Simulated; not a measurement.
Born–Oppenheimer molecular dynamics of H7NSi (9 atoms, charge 0, multiplicity 1). It starts at the highest image of a converged band. Of that band: Beside the main top the profile has a ripple of under 15 meV (maxima at images 4, 7), which may be a very shallow well or noise. A structure lower than the last end lies on the path between it and the top, so the climb from that side starts below the end, which may itself be a saddle point or a shallow side well. Neighbouring images differ by up to 1.7 eV, so the band resolves the path poorly. A vibrational analysis at the climbing image gives one clearly imaginary mode, 1341i cm⁻¹: a first-order saddle point.

All numbers below come from RKS PBE-D4/6-31G*.

| Item | Value |
| --- | --- |
| ensemble | NVE (velocity Verlet) |
| time step | 0.5 fs |
| steps asked | 200 |
| starting velocities drawn for | 300 K |
| seed | 8744 |

First frame:

```xyz
9
Properties=species:S:1:pos:R:3
Si -0.287 0.025 -0.095
H -0.003 -0.924 1.542
H 0.915 0.830 0.293
H -0.876 0.865 -1.229
H -0.076 -1.299 -0.757
N -1.850 0.163 1.012
H -2.723 -0.224 0.626
H -2.037 1.103 1.388
H -1.096 -0.539 1.675
```

(1) How far do the bonds stretch over the last three quarters of this one trajectory? (Pairs bonded in most of those frames.)

Results:

(1) 
```csv
bond,mean (Å),spread (Å),shortest,longest
Si1–H3,1.514,0.009,1.50,1.53
Si1–H4,1.507,0.014,1.48,1.54
Si1–H5,1.503,0.020,1.47,1.53
Si1–N6,1.757,0.054,1.66,1.85
H2–H9,0.779,0.094,0.64,0.91
N6–H7,1.024,0.020,0.99,1.06
N6–H8,1.027,0.024,0.99,1.07
```

Mean temperature of the second half: 1748 K. The conserved energy stayed within 1 meV per atom of its start (net change 0.92 meV per atom), so the integration is sound. The kinetic energy rose, since the run started high on the potential surface and went downhill. It ends in pieces (H2 + H5NSi), so much of that is their flight and rotation, not heat. A run of 0.1 ps of so small a system gives no equilibrium averages. The orbitals stay closed-shell, which can raise the energy where a bond breaks towards radicals; this wasn't checked here.

The run took 4 min on 1 thread of Arm Neoverse V1 (shared host), peak memory 0.09 GiB.
